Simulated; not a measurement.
The input, for the program:

```yaml
crystal:
  periodic: [false, false, false]
  atoms:
    - {symbol: C, position_ang: [0.000000, 0.000000, 1.480133]}
    - {symbol: P, position_ang: [0.000000, 0.000000, -0.115567]}
    - {symbol: H, position_ang: [0.000000, 0.000000, -1.364567]}
basis:
  gaussian: {orbitals: 6-31G}
correlation: {method: fci, electrons: outside_noble_gas}
```

```sh
$ dft run in.yaml --threads 1 --pin off --events-out ev --progress --plain --max-ram 2393MiB
```

Log:

```
503 factors; integrals over basis functions are off by at most 4.5e-8 eV
mean field evaluation 1: about -10309.6851 eV, gradient 1.2e1 eV
mean field evaluation 2: about -10309.6892 eV, gradient 1.2e1 eV
mean field evaluation 4: about -10310.2883 eV, gradient 2.2e0 eV
mean field evaluation 8: about -10310.3328 eV, gradient 6.0e-4 eV
mean field -10310.33275652 eV, -378.8977402076 hartree, gradient 4.1e-6 eV, S^2 0.000000; 0 other end points of the search recorded, 0 dependent functions left out; unrestricted orbitals would lower it
mean field evaluation 16: about -10310.4058 eV, gradient 5.1e-1 eV
6 core orbitals not correlated: weight in the atoms' cores, before any rotation towards them, 1.000 or more for the frozen orbitals, at most 0.000 for the correlated occupied ones
reference -10310.33275652 eV, -378.8977402076 hartree; 5, 5 occupied and 13, 13 virtual orbitals, 503 factors
state -10315.52908911 eV, -379.0887019080 hartree
Total energy: -10315.52908911 eV, -379.0887019080 hartree
```

Natural occupations: 1.9801 1.9677 1.9193 1.8986 1.8986 0.1074 0.1074 0.0678 0.0141 0.0095 0.0068 0.0068 0.0060 0.0038 0.0023 0.0023 0.0016 0.0003.

Ran on 1 thread of Arm Neoverse V2, shared host: 86 s wall, 1.2 GiB peak host memory.
